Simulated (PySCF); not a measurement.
# C5H14P+: runs on many settings

Which settings matter for C5H14P+ (`CCC[PH2+]CC`)?

Programs: PySCF 2.14.0, with density-fitted response routines of our own. Each step states its level of theory. These are calculated values for one molecule, in the gas phase or a continuum, unless marked as measured. Atoms count from 0, in the outputs and in this text.

### Step 1. The molecule as given

20 atoms, charge 1, multiplicity 1; geometry from: GFN2-xTB.

Bonds of the start (Å): C0–C1 1.52, C1–C2 1.53, C2–P3 1.81, P3–C4 1.81, C4–C5 1.53, C0–H6 1.09, C0–H7 1.09, C0–H8 1.09, C1–H9 1.09, C1–H10 1.09, C2–H11 1.10, C2–H12 1.10, P3–H13 1.38, P3–H14 1.37, C4–H15 1.10, C4–H16 1.10, C5–H17 1.09, C5–H18 1.09, C5–H19 1.09.

### Step 2. Nuclear shieldings: PW91/3-21G

What the job is given:

```
{"job": {"kind": "nmr", "xc": "PW91", "basis": "3-21G", "pop": false}, "charge": 1, "multiplicity": 1}
C      2.588186     0.996995     0.066337
C      2.113372     0.040387     1.150070
C      0.961920    -0.848899     0.664824
P     -0.424915     0.119692     0.011248
C     -1.970118    -0.822014    -0.100145
C     -3.087525     0.044031    -0.681552
H      1.807935     1.720833    -0.181323
H      3.455718     1.551837     0.411379
H      2.870660     0.457018    -0.834689
H      2.935564    -0.606638     1.457425
H      1.796240     0.608476     2.027067
H      1.300325    -1.518365    -0.134368
H      0.576230    -1.470008     1.481357
H     -0.640728     1.222627     0.805268
H     -0.142963     0.626383    -1.234183
H     -2.229117    -1.173513     0.904343
H     -1.790724    -1.703230    -0.725742
H     -3.264169     0.925170    -0.067381
H     -4.010636    -0.528069    -0.720977
H     -2.850404     0.367968    -1.693114
```

Level: GIAO PW91/3-21G NMR shielding, non-relativistic, gas phase.

The run is started by

```bash
$ OMP_NUM_THREADS=1 python probes_run.py task.json out
```

One launch serves the whole session: the jobs run in the order shown.

Log:

```text
coarse grid: 15736 points
cycle   1  E = -537.0012351935  dE =  1.853e-01  |g| = 5.406e-01  |ddm| = 3.849e+00
cycle   2  E = -536.9236433512  dE =  7.759e-02  |g| = 7.549e-01  |ddm| = 1.578e+00
cycle   3  E = -537.0844497399  dE = -1.608e-01  |g| = 2.573e-02  |ddm| = 9.253e-01
cycle   4  E = -537.0846176776  dE = -1.679e-04  |g| = 1.524e-02  |ddm| = 7.209e-02
cycle   5  E = -537.0846809397  dE = -6.326e-05  |g| = 3.248e-03  |ddm| = 2.174e-02
cycle   6  E = -537.0846836180  dE = -2.678e-06  |g| = 9.109e-04  |ddm| = 4.682e-03
final grid: 143176 points
cycle   7  E = -537.1146427912  dE = -2.746e-05  |g| = 8.220e-03  |ddm| = 2.670e-02
cycle   8  E = -537.1146249402  dE =  1.785e-05  |g| = 1.158e-02  |ddm| = 2.011e-02
cycle   9  E = -537.1146600170  dE = -3.508e-05  |g| = 3.153e-04  |ddm| = 1.257e-02
cycle  10  E = -537.1146600465  dE = -2.941e-08  |g| = 1.496e-04  |ddm| = 7.007e-04
cycle  11  E = -537.1146600525  dE = -5.988e-09  |g| = 1.970e-05  |ddm| = 1.922e-04
cycle  12  E = -537.1146600526  dE = -1.165e-10  |g| = 3.916e-06  |ddm| = 3.413e-05
converged SCF energy = -537.1146600526

GIAO shielding tensors (ppm)
atom      isotropic    diamagn.    paramagn.     s11        s22        s33       span
  0 C      188.094     246.720     -58.626    181.019    181.872    201.391     20.372
  1 C      182.362     240.279     -57.917    174.152    179.910    193.023     18.872
  2 C      182.100     251.305     -69.205    158.662    183.631    204.006     45.344
  3 P      504.649     961.327    -456.678    454.801    483.800    575.347    120.546
  4 C      190.174     252.661     -62.487    175.073    189.795    205.655     30.582
  5 C      192.004     244.086     -52.082    182.923    183.958    209.132     26.208
  6 H       32.305      28.310       3.995     27.181     33.260     36.475      9.294
  7 H       30.913      30.167       0.746     26.014     27.767     38.957     12.943
  8 H       31.708      29.261       2.447     28.018     29.405     37.701      9.683
  9 H       30.474      31.076      -0.602     24.679     28.399     38.345     13.666
 10 H       31.092      29.244       1.847     26.108     29.891     37.275     11.167
 11 H       30.324      30.903      -0.579     24.973     29.570     36.429     11.456
 12 H       30.387      31.394      -1.007     23.771     30.061     37.329     13.558
 13 H       28.525      29.043      -0.518     23.570     27.655     34.352     10.782
 14 H       28.064      28.981      -0.917     22.603     27.929     33.660     11.057
 15 H       30.541      31.199      -0.659     24.360     29.941     37.321     12.961
 16 H       30.529      30.932      -0.402     24.251     29.961     37.376     13.125
 17 H       31.533      27.650       3.883     26.515     30.061     38.023     11.508
 18 H       30.589      28.628       1.960     24.945     27.568     39.252     14.307
 19 H       31.527      27.482       4.045     26.551     29.978     38.053     11.502
```

Run time: 11 s. Hardware: 1 thread of Arm Neoverse V1, shared host.

Shifts follow as δ = σ(reference) − σ, with reference shieldings (ppm) from runs at the same level and on the same kind of geometry: ¹H TMS 33.14, ¹³C TMS 205.1, ³¹P PH3 653.6. The references are single molecules in the gas phase, so shifts against H2O, NH3, PH3, H3PO4 or CFCl3 are not on the usual liquid scales and can be off by tens of ppm. Atoms listed in one row are averaged.

```csv
atoms,environment,σ (ppm),δ (ppm)
C2,sp3 CH2 bonded to P,182.1,23.0
C1,sp3 CH2,182.4,22.7
C0,methyl carbon,188.1,17.0
C4,sp3 CH2 bonded to P,190.2,14.9
C5,methyl carbon,192.0,13.1
"H13, H14",hydrogen on a phosphorus bonded to 2 C,28.29,4.85
"H11, H12",hydrogen on an sp3 CH2 bonded to P,30.36,2.79
"H15, H16",hydrogen on an sp3 CH2 bonded to P,30.53,2.61
"H9, H10",hydrogen on an sp3 CH2,30.78,2.36
"H17, H18, H19",hydrogen on a methyl carbon,31.22,1.93
"H6, H7, H8",hydrogen on a methyl carbon,31.64,1.50
P3,"phosphorus bonded to 2 C, 2 H",504.6,149.0
```

### Step 3. Shielding tensors: wB97X-D/pcSseg-1

Settings changed since step 2:

```diff
@@ -1,2 +1,2 @@
-{"job": {"kind": "nmr", "xc": "PW91", "basis": "3-21G", "pop": false}, "charge": 1, "multiplicity": 1}
+{"job": {"kind": "nmr", "xc": "wB97X-D", "basis": "pcSseg-1", "pop": false}, "charge": 1, "multiplicity": 1}
 C      2.588186     0.996995     0.066337
```

Level: GIAO wB97X-D/pcSseg-1 NMR shielding, non-relativistic, gas phase.

Log:

```text
coarse grid: 15736 points
cycle   1  E = -539.8787442350  dE =  9.162e-01  |g| = 3.540e-01  |ddm| = 3.641e+00
cycle   2  E = -539.9082048432  dE = -2.946e-02  |g| = 2.185e-01  |ddm| = 7.025e-01
cycle   3  E = -539.9196472784  dE = -1.144e-02  |g| = 3.092e-02  |ddm| = 2.383e-01
cycle   4  E = -539.9198766606  dE = -2.294e-04  |g| = 9.697e-03  |ddm| = 4.500e-02
cycle   5  E = -539.9199012002  dE = -2.454e-05  |g| = 2.587e-03  |ddm| = 1.191e-02
cycle   6  E = -539.9199030221  dE = -1.822e-06  |g| = 4.036e-04  |ddm| = 3.384e-03
final grid: 143176 points
cycle   7  E = -539.9649877521  dE = -2.093e-04  |g| = 4.599e-03  |ddm| = 4.063e-02
cycle   8  E = -539.9649925133  dE = -4.761e-06  |g| = 3.069e-03  |ddm| = 8.459e-03
cycle   9  E = -539.9649947338  dE = -2.221e-06  |g| = 3.968e-04  |ddm| = 2.235e-03
cycle  10  E = -539.9649948072  dE = -7.336e-08  |g| = 1.265e-04  |ddm| = 9.478e-04
cycle  11  E = -539.9649948121  dE = -4.881e-09  |g| = 3.431e-05  |ddm| = 1.986e-04
cycle  12  E = -539.9649948125  dE = -4.586e-10  |g| = 9.281e-06  |ddm| = 7.141e-05
converged SCF energy = -539.9649948125

GIAO shielding tensors (ppm)
atom      isotropic    diamagn.    paramagn.     s11        s22        s33       span
  0 C      170.266     250.934     -80.668    162.186    165.903    182.708     20.522
  1 C      165.208     248.735     -83.528    159.220    163.313    173.090     13.870
  2 C      163.894     259.275     -95.381    142.588    162.991    186.103     43.515
  3 P      354.612     972.544    -617.932    290.474    335.797    437.565    147.091
  4 C      172.291     257.598     -85.306    159.717    171.333    185.824     26.107
  5 C      175.954     245.830     -69.877    168.241    169.830    189.791     21.550
  6 H       31.198      32.141      -0.944     26.235     31.679     35.680      9.445
  7 H       29.763      27.020       2.743     25.019     26.409     37.862     12.843
  8 H       30.665      30.540       0.124     26.781     28.467     36.745      9.964
  9 H       29.385      28.464       0.921     23.843     27.302     37.010     13.167
 10 H       30.064      30.951      -0.887     25.421     28.585     36.184     10.763
 11 H       29.306      33.215      -3.909     24.644     28.139     35.136     10.492
 12 H       29.263      32.901      -3.638     23.311     28.587     35.890     12.578
 13 H       26.816      32.564      -5.748     22.094     26.384     31.970      9.876
 14 H       26.399      32.835      -6.436     21.279     26.623     31.293     10.014
 15 H       29.454      31.598      -2.145     23.924     28.531     35.906     11.982
 16 H       29.438      31.949      -2.511     23.902     28.536     35.877     11.975
 17 H       30.435      28.255       2.180     25.547     28.726     37.033     11.486
 18 H       29.475      25.168       4.308     24.206     26.237     37.982     13.776
 19 H       30.414      28.453       1.961     25.532     28.609     37.100     11.568
```

Wall time 28 s (1 thread of Arm Neoverse V1, shared host); peak memory 0.87 GiB.

In short: δ C2 23.2, C1 21.9, C0 16.8, C4 14.8, H13 5.22, H11 2.55 ppm (means over like atoms).

(Part 1 of 3 ends here.)
